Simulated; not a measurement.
## Cubic Cu3N

Method: r²SCAN (PAW).

Run with plane-wave cutoff 560 eV, 10×10×10 k mesh, Fermi–Dirac smearing 0.01 eV, no spin polarisation, scalar-relativistic PAW data made under PBE.

Cell: relaxed at this level.

For cubic Cu3N, the band gap comes out as 0.23 eV (on the SCF k mesh) and the Γ–Γ gap comes out as 3.11 eV. The lattice constant a is 3.786 Å and the bulk modulus B0 is 129 GPa.

Note: the bulk modulus is −V dP/dV from two relaxed cells at ±2 % in volume.

Static lattice: no zero-point or thermal effects.

The program is a quantum-chemistry and plane-wave code.
